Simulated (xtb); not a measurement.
C$_{2}$H$_{8}$N, charge +1, singlet, at a GFN2-xTB geometry. Base run: xtb with GFN1-xTB.

Here is a job for xtb.
```
$ xtb mol.xyz --gfn 1 --chrg 1 --uhf 0 --json

# file mol.xyz
11

C      1.24236279    -0.39750113    -0.00322907
C      0.10487807     0.60216964     0.01031472
N     -1.20786753    -0.12281767    -0.00534211
H      2.18965049     0.13332978     0.00819683
H      1.21540996    -1.04156893     0.87213189
H      1.22024591    -1.01206128    -0.89968502
H      0.14835877     1.25030737    -0.86574484
H      0.14351839     1.22077270     0.90769459
H     -1.27417674    -0.73835213     0.81691315
H     -1.26963260    -0.71062506    -0.84798726
H     -2.00174661     0.52991014     0.00336156
```

Each row names what was changed in the base input (with any setting that the change needs).

```tsv
change	ΔE vs base (kcal/mol)	SCF cycles
base	0.000	9
charge = 1; multiplicity = 3	217.2	18
charge = 2; multiplicity = 4	759.3	25
charge = 0; multiplicity = 2	-163.5	16
charge = 3; multiplicity = 1	1193.9	13
charge = 2; multiplicity = 2	515.2	11
charge = 1; multiplicity = 5	461.5	21
```

All states are at the same geometry, so the differences are vertical. In GFN-xTB differences between charges lack an empirical shift and aren't ionisation energies, and spin states lack spin polarisation.
